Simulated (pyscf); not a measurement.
This saddle point was located with ωB97X-D3(BJ)/def2-SVP in PySCF.

```
Si
F 1 1.6484
O 1 1.6552 2 120.38
Si 3 1.6737 1 133.87 2 -75.48
O 1 1.6889 2 98.53 3 101.91
Si 5 1.6637 1 127.70 2 -107.63
O 1 1.7391 2 106.29 5 94.14
H 7 0.9675 1 107.35 2 -98.63
H 7 1.4571 8 123.91 5 -123.75
O 9 1.0587 7 150.30 8 148.79
H 10 0.9736 9 104.14 7 -85.25
H 10 1.0745 11 102.53 9 -93.74
F 12 1.3348 10 152.90 11 83.64
H 4 1.4883 3 111.12 1 -67.19
H 4 1.4884 14 110.14 3 -123.74
H 4 1.4889 14 108.94 15 -119.52
H 6 1.4912 5 111.91 1 52.09
H 6 1.4915 17 109.42 5 124.44
H 6 1.4921 17 108.49 18 117.72
```

Surface: singlet, charge 0. Lowest wavenumbers (cm⁻¹): 232i, 46, 55, 75, 83.

Which two sides does it connect, and which bonds change?

`[OH][Si]([F])([O][SiH3])[O][SiH3]` + `[FH]` + `[OH2]` ⇌ `[F][Si]([F])([O][SiH3])[O][SiH3]` + `[OH2]` + `[OH2]`, a multi-bond step read from left to right: O–Si, F–H, H–O broken and F–Si, H–O, H–O formed. At ωB97M-D3(BJ)/def2-TZVP it lies -4.0 kcal/mol from the left side and +5.0 kcal/mol from the right (each side as separated species at their lowest structures found; that of `[F][Si]([F])([O][SiH3])[O][SiH3]` keeps two soft imaginary modes, 27i and 23i cm⁻¹, so it is not a strict minimum). On the reactant side the descent ends in a bound adduct, 18.1 kcal/mol under the separated species and 14.5 kcal/mol under the saddle at ωB97X-D3(BJ)/def2-TZVP. On the product side the descent ends in an adduct with a O–Si contact (not fully relaxed), 10.0 kcal/mol under the separated species and 14.7 kcal/mol under the saddle at ωB97X-D3(BJ)/def2-TZVP. At ωB97M-D3(BJ) the saddle lies under the separated reactants, which points to a path from their complex (located at ωB97X-D3(BJ) alone). What is counted as broken (O–Si) persists as a longer contact in the product adduct; parting that adduct is a step of its own. One saddle was located; it need not be the lowest between these sides.
